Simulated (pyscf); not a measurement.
## Multi-bond step: `[OH][SiH3]` + `[OH][Nb]([Cl])([Cl])([Cl])[Cl]` → `[OH][SiH2][O][Nb]([Cl])([Cl])([Cl])[Cl]` + `[H][H]`

Gas phase, singlet surface, charge 0. Bonds broken: O1–H7, Nb2–O8, Si9–H11. Bonds formed: O1–Nb2, H7–H11, O8–Si9. Optimised with ωB97X-D3(BJ)/def2-SVP in PySCF.

Transition state (Å):

```xyz
13

O      0.0849     0.3501     0.5379
Nb    -0.9078     0.4142    -1.1975
Cl     0.9869     1.3058    -2.1847
Cl    -2.2701     1.4456    -2.7219
Cl    -0.4839    -1.6420    -2.0528
Cl    -2.7669    -0.3983    -0.0388
H      0.5271     0.1448     1.5994
O     -1.1377     2.2171    -0.0745
Si    -0.3108     1.7721     1.4924
H     -1.7977     2.9068    -0.2106
H      0.5738     0.7414     2.5440
H     -1.4979     1.7960     2.3733
H      0.6595     2.8824     1.5808
```

One imaginary mode, 1558i cm⁻¹; descent along it reached the two sides named, in the forms told below.

| bond | change | reactant side (Å) | saddle | product side |
|---|---|---|---|---|
| O1–H7 | breaks | 0.968 | 1.168 | 2.7 |
| Nb2–O8 | breaks | 1.887 | 2.136 | 2.366 |
| Si9–H11 | breaks | 1.486 | 1.718 | 3.0 |
| O1–Nb2 | forms | 2.242 | 2.000 | 1.896 |
| H7–H11 | forms | 2.6 | 1.118 | 0.761 |
| O8–Si9 | forms | 2.9 | 1.827 | 1.709 |

Electronic energies relative to the separated reactants (kcal/mol):

| level | barrier | reaction energy | reverse barrier |
|---|---|---|---|
| ωB97X-D3(BJ)/def2-TZVP | 11.3 | -30.3 | 41.6 |
| PBE/def2-TZVP | 15.2 | -24.8 | 40.0 |
| r²SCAN/def2-TZVP | 11.4 | -28.7 | 40.1 |
| B3LYP-D3(BJ)/def2-TZVP | 14.8 | -29.8 | 44.6 |
| PBE0-D3(BJ)/def2-TZVP | 12.0 | -27.2 | 39.3 |
| M06-2X/def2-TZVP | 13.5 | -31.2 | 44.7 |
| ωB97M-D3(BJ)/def2-TZVP | 15.8 | -27.9 | 43.8 |
| HF/def2-TZVP | 36.8 | -24.2 | 61.0 |

With ωB97M-D3(BJ)/def2-TZVP energies and thermal terms (ideal gas, 1 atm, RRHO with modes under 100 cm⁻¹ raised to 100, one conformer, R ln 2 for chiral ones without a mode under 150 cm⁻¹), in kcal/mol:

```csv
T (K),ΔH‡,ΔG‡,ΔH,ΔG
298,14.3,28.1,-29.9,-25.5
600,14.5,42.0,-28.9,-21.5
900,15.1,55.6,-28.1,-18.0
1200,15.9,69.0,-27.5,-14.7
```

On the reactant side the descent ends in an adduct with a Nb–O contact (not fully relaxed), 19.6 kcal/mol under the separated species and 30.9 kcal/mol under the saddle at ωB97X-D3(BJ)/def2-TZVP. On the product side the descent ends in an adduct with a Nb–O, Nb–Si contact, 3.5 kcal/mol under the separated species and 45.1 kcal/mol under the saddle at ωB97X-D3(BJ)/def2-TZVP. What is counted as formed (Nb–O) is already present as a longer contact in the reactant adduct; forming that adduct is a step of its own. What is counted as broken (Nb–O) persists as a longer contact in the product adduct; parting that adduct is a step of its own. This is the saddle that the search found; another between the same sides may lie lower. Elements past Kr carry the def2 core potentials, without spin-orbit coupling.
